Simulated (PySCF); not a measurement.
Donors bound to Al(CH3)3. All species are isolated molecules in the gas phase. One relaxed conformer stands for each flexible species; it need not be the lowest. Strings in code marks are SMILES.

Method: B3LYP-D3(BJ)/def2-TZVP // PBE0-D3(BJ)/def2-SVP (PySCF). B3LYP has the VWN-RPA correlation part, as in Gaussian. Excitations are Tamm–Dancoff values on a coarser integration grid. The basis has no diffuse functions, so Rydberg states are missing or too high.

A: free base NCH
B: adduct with H2O ([Al(CH3)3(H2O)])
C: free base CH3CN (`CC#N`)
D: adduct with CH3CN ([Al(CH3)3(CH3CN)])
E: free base CH3OH (`CO`)
F: adduct with NCH ([Al(CH3)3(NCH)])

Problem. Pick the species with the lowest HOMO–LUMO gap.

Solution. F (4.94 eV); next is D (5.35 eV).
